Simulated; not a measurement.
## Energy profile

The step: CH₃NO₂ ([NH2][C]([O])[OH]) + NH₃ → CH₃NO₂ ([NH2][C]([O])[OH]) + NH₃; bonds formed: H1–N7, O5–H6; bonds broken: H1–O2, H6–N7 (atoms numbered as in the saddle structure below).

```xyz
11
angstrom
H -0.9111 0.1461 -1.0022
O -0.6462 -0.9636 -0.1000
C 0.2935 -0.5321 0.6350
N 0.7351 -1.3488 1.6310
O 0.8397 0.6082 0.5303
H 0.1168 1.2336 -0.5661
N -0.6795 1.1845 -1.3520
H 1.5784 -1.0965 2.1115
H 0.4352 -2.3058 1.6266
H -0.3276 1.2314 -2.2987
H -1.4343 1.8432 -1.2154
```

Electronic energies by CCSD(T) at an estimated basis limit (MP2 extrapolated from triple and quadruple zeta, plus CCSD(T) − MP2 in triple zeta), on PBE0-D4/def2-TZVP structures; CH6N2O2, singlet; no counterpoise correction. Program: an electronic-structure code. Basis: def2-TZVPP and def2-QZVPP. Cores are frozen in the correlated methods. Extrapolation: Hartree–Fock as exp(−7.88 √X), correlation as X^−2.97.

(1) Give the profile in eV, counted from the separated reactants. (An estimate is asked for; the value comes from the calculation.)

T1 diagnostic: at most 0.015.

## Answers

(1) Computed:
```tsv
point	eV
separated: CH3NO2 (linked as [NH2][C]([O])[OH]; H1, O2, C3, N4, O5, H8, H9; singlet) + NH3 (H6, N7, H10, H11; singlet)	0.000
start structure	-0.501
saddle	0.028
end structure	-0.501
separated: NH3 (H1, N7, H10, H11; singlet) + CH3NO2 (linked as [NH2][C]([O])[OH]; O2, C3, N4, O5, H6, H8, H9; singlet)	0.000
```

For scale, one of the runs: CCSD(T)/def2-TZVPP, 239 basis functions, launched by `dft run in.yaml --threads 4 --pin off --events-out ev --progress --plain --max-ram 9574MiB`. Time: 3 min of wall clock on 4 CPU threads of an Arm Neoverse V1; the host was shared. Peak host memory: 5 GiB.
